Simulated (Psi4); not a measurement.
# C2H3O (acetyl radical) at UMP2/def2-TZVP

Aim: the vertical doublet–quartet gap of C2H3O (acetyl radical) at UMP2/def2-TZVP, from 2 runs. 

The results are computed with Psi4 1.11.

2 further runs of the same task are left out: 2 set aside as unsound or not needed.

### Step 1. Starting point

The species is C2H3O (6 atoms), meant as a doublet with charge 0. As SMILES, `C[C]=O`. The shape is that of a PBE0-D4/def2-TZVP optimisation.

Bond lengths: C1–C2 1.497 Å, C2–O3 1.175 Å, C1–H4 1.091 Å, C1–H5 1.094 Å, C1–H6 1.092 Å. Angles: C1–C2–O3 129.3°, C2–C1–H4 108.7°, C2–C1–H5 111.4°, C2–C1–H6 108.4°, H4–C1–H5 110.6°, H4–C1–H6 107.1°, H5–C1–H6 110.5°.

### Step 2. A single-point energy at UMP2/def2-TZVP

Contents of job.py:

```python
import psi4

psi4.set_memory('1600 MB')
psi4.set_num_threads(1)
psi4.set_output_file('psi4.out', False)

geom = psi4.geometry("""
0 2
C
C 1 1.49729
O 2 1.175479 1 129.25863
H 1 1.091485 2 108.65592 3 -123.11505
H 1 1.093724 4 110.61849 2 -122.58171
H 1 1.091782 4 107.07385 5 -120.47984
symmetry c1
""")

psi4.set_options({
    'basis': 'def2-TZVP',
    'reference': 'uhf',
    'puream': True,
    'e_convergence': 1e-09,
    'd_convergence': 1e-08,
    'scf_type': 'pk',
    'num_frozen_docc': 3,
    'mp2_type': 'conv',
    'maxiter': 100,
})

E, wfn = psi4.energy("mp2", return_wfn=True)
print('E =', round(E, 9))
```

Run with:

```sh
$ python job.py
```

psi4.out:

```text
[...]
  Running in c1 symmetry.
[...]
  Nuclear repulsion =   63.255817401350768
[...]
  Multiplicity = 2
[...]
  Nalpha       = 12
  Nbeta        = 11
[...]
    Number of basis functions: 111
[...]
   @UHF iter   1:  -152.26231701703293   -7.94164e-01   3.96346e-03 ADIIS/DIIS
[...]
   @UHF iter  17:  -152.36176963648458   -1.27045e-11   8.76501e-09 DIIS
[...]
   @S^2 Observed:                7.630720271E-01
[...]
    Orbital Energies [Eh]
    ---------------------
    Alpha Occupied:
       1A    -20.593158     2A    -11.338782     3A    -11.262269
       4A     -1.443055     5A     -1.040101     6A     -0.775224
       7A     -0.678186     8A     -0.654632     9A     -0.623060
      10A     -0.567830    11A     -0.534988    12A     -0.362747
    Alpha Virtual:
      13A      0.139119    14A      0.139737    15A      0.203128
      16A      0.206225    17A      0.236310    18A      0.262539
      19A      0.315210    20A      0.318276    21A      0.353845
      22A      0.374558    23A      0.408635    24A      0.511114
      25A      0.557084    26A      0.570966    27A      0.587861
[...]
  @UHF Final Energy:  -152.36176963648458
   => Energetics <=
    Nuclear Repulsion Energy =             63.2558174013507681
    One-Electron Energy =                -332.1574503151376803
    Two-Electron Energy =                 116.5398632773023309
    Total Energy =                       -152.3617696364845528
  UHF NO Occupations:
  HONO-2 :   10  A 1.9983300
  HONO-1 :   11  A 1.9965730
[...]
 Multipole Moments:
 ------------------------------------------------------------------------------------
     Multipole            Electronic (a.u.)      Nuclear  (a.u.)        Total (a.u.)
 ------------------------------------------------------------------------------------
 L = 1.  Multiply by 2.5417464519 to convert [e a0] to [Debye]
 Dipole X            :          0.0035405           -0.0046164           -0.0010758
 Dipole Y            :         -0.5677266            1.0166039            0.4488773
 Dipole Z            :          3.3857862           -4.4665648           -1.0807786
 Magnitude           :                                                    1.1702881
[...]
	SCS-MP2 Total Energy (a.u.)        :  -152.88127052353096
	SOS-MP2 Total Energy (a.u.)        :  -152.83779837262372
	SCSN-MP2 Total Energy (a.u.)       :  -152.59130259327483
[...]
	SOS-PI-MP2 Total Energy (a.u.)     :  -152.91713649531357
[...]
	MP2 Total Energy (a.u.)            :  -152.88887670265561
[...]
```

Standard output:

```text
E = -152.888876703
```

Wall time 15 s (1 thread of Intel Xeon Platinum 8259CL at 2.50GHz (Skylake/Cascade Lake), shared host); peak memory 0.81 GiB.

### Step 3. The quartet at the same level

Contents of input.dat:

```
memory 1600 MB

molecule {
  0 4
  C     -0.150600     0.360900    -0.246200
  C     -0.095300    -0.937800     0.496900
  O      0.811800    -1.439800     1.050900
  H     -0.929700     0.983800     0.196900
  H      0.814100     0.875700    -0.222400
  H     -0.450200     0.157100    -1.276100
  units angstrom
  symmetry c1
  no_reorient
  no_com
}

set {
  basis           def2-TZVP
  reference       uhf
  puream          true
  e_convergence   1e-09
  d_convergence   1e-08
  scf_type        pk
  num_frozen_docc 3
  mp2_type        conv
  maxiter         100
}

E, wfn = energy("mp2", return_wfn=True)
print_variables()
```

Run with:

```sh
$ psi4 -i input.dat -o output.dat -n 1
```

output.dat:

```text
[...]
  Running in c1 symmetry.
[...]
  Nuclear repulsion =   63.255822701475459
[...]
  Multiplicity = 4
[...]
  Nalpha       = 13
  Nbeta        = 10
[...]
    Number of basis functions: 111
[...]
   @UHF iter   1:  -152.01375678316123   -5.45603e-01   3.21528e-03 ADIIS/DIIS
[...]
   @UHF iter  22:  -152.18449730608890   -7.88987e-11   5.09347e-09 DIIS
[...]
   @S^2 Observed:                3.767191291E+00
[...]
    Orbital Energies [Eh]
    ---------------------
    Alpha Occupied:
       1A    -20.663831     2A    -11.279991     3A    -11.238894
       4A     -1.555722     5A     -1.025560     6A     -0.839028
       7A     -0.783712     8A     -0.729712     9A     -0.664802
      10A     -0.578769    11A     -0.575887    12A     -0.399283
      13A     -0.289846
    Alpha Virtual:
      14A      0.149805    15A      0.211617    16A      0.217858
      17A      0.230261    18A      0.266748    19A      0.312725
      20A      0.325411    21A      0.352447    22A      0.361384
      23A      0.405983    24A      0.512795    25A      0.541080
[...]
  @UHF Final Energy:  -152.18449730608890
   => Energetics <=
    Nuclear Repulsion Energy =             63.2558227014754593
    One-Electron Energy =                -331.7964225917166345
    Two-Electron Energy =                 116.3561025841522962
    Total Energy =                       -152.1844973060889004
  UHF NO Occupations:
  HONO-2 :   11  A 1.0000000
  HONO-1 :   12  A 1.0000000
[...]
 Multipole Moments:
 ------------------------------------------------------------------------------------
     Multipole            Electronic (a.u.)      Nuclear  (a.u.)        Total (a.u.)
 ------------------------------------------------------------------------------------
 L = 1.  Multiply by 2.5417464519 to convert [e a0] to [Debye]
 Dipole X            :         -8.4907149            8.4153284           -0.0753865
 Dipole Y            :         24.8259677          -24.4968977            0.3290699
 Dipole Z            :        -16.4774536           16.2701640           -0.2072897
 Magnitude           :                                                    0.3961555
[...]
	SCS-MP2 Total Energy (a.u.)        :  -152.62687907551512
	SOS-MP2 Total Energy (a.u.)        :  -152.58999576884023
	SCSN-MP2 Total Energy (a.u.)       :  -152.37924116533227
[...]
	SOS-PI-MP2 Total Energy (a.u.)     :  -152.65757884596545
[...]
	MP2 Total Energy (a.u.)            :  -152.63306261173966
[...]
```

Run time: 16 s. Hardware: 1 thread of Intel Xeon Platinum 8259CL at 2.50GHz (Skylake/Cascade Lake), shared host; peak memory 0.81 GiB.

### Step 4. Outcome

Level: UMP2/def2-TZVP, 3 core orbitals frozen.

| quantity | value |
| --- | --- |
| doublet: total energy | -152.88888 Eh |
| doublet: HOMO energy (Hartree–Fock orbitals) (highest over α and β) | -9.87 eV |
| doublet: LUMO energy (Hartree–Fock orbitals) (lowest over α and β) | 2.58 eV |
| doublet: correlation energy (3 core orbitals frozen) | -527.1 mEh |
| doublet: ⟨S²⟩ of the reference determinant | 0.763 |
| quartet: total energy | -152.63306 Eh |
| quartet: HOMO energy (Hartree–Fock orbitals) (highest over α and β) | -7.89 eV |
| quartet: LUMO energy (Hartree–Fock orbitals) (lowest over α and β) | -0.34 eV |
| quartet: correlation energy (3 core orbitals frozen) | -448.6 mEh |
| quartet: ⟨S²⟩ of the reference determinant | 3.767 |
| vertical energy of the quartet above the doublet | 6.961 eV |

What this shows: At this shape the quartet lies 6.96 eV (161 kcal/mol) above the doublet.
